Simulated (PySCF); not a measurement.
Gas-phase reaction: 3 HNC + 4 C₃H₆ (propylene) → 3 CH₂NH + 3 C₄H₆ (cyclic)

Energies from PySCF, thermal terms from the rigid-rotor harmonic-oscillator model, ideal gas at 1 bar. † marks an energy on the PBE0/def2-TZVP geometry and frequencies. MP2 and CCSD(T) freeze the core. All species are closed-shell singlets. B3LYP is the form with VWN-RPA correlation. CH₂NH: computed as isolated molecules; such fragments, hydroxides, amides, oligomers or adducts are transient or little studied in the gas. MP2 isn't extrapolated to the basis-set limit; its ΔH°(298 K) is 91.9 kJ in def2-SVP and 77.4 kJ in def2-TZVPP. CCSD(T) isn't extrapolated to the basis-set limit; its ΔH°(298 K) is 115.5 kJ in def2-SVP and 106.8 kJ in def2-TZVPP. The harmonic model lacks anharmonicity and excited electronic states, which grow with temperature; levels with a mode under 35 cm⁻¹ are left out. Internal rotation in C₃H₆ (propylene) is treated as a harmonic vibration of one conformer, which makes the entropy rough.

```
level                ΔE electronic, kJ  ΔH°(298 K), kJ  ΔS°(298 K), J/K  ΔG°(2500 K), kJ
-------------------  -----------------  --------------  ---------------  ---------------
B3LYP/def2-TZVP†                   104             127             -207              726
BLYP/def2-TZVP†                    124             146             -207              745
CCSD(T)/def2-TZVPP†                 84             107             -207              706
MP2/def2-TZVPP†                     55              77             -207              676
PBE/def2-TZVP†                       2              24             -207              623
PBE0/def2-QZVP†                     -3              19             -207              618
r2SCAN/def2-TZVP†                   44              66             -207              665
LDA/def2-TZVP†                    -102             -79             -207              519
ωB97X-V/def2-TZVP†                  43              65             -207              664
```
ΔH° is lowest at LDA/def2-TZVP† and highest at BLYP/def2-TZVP†. No reference value is set beside these.
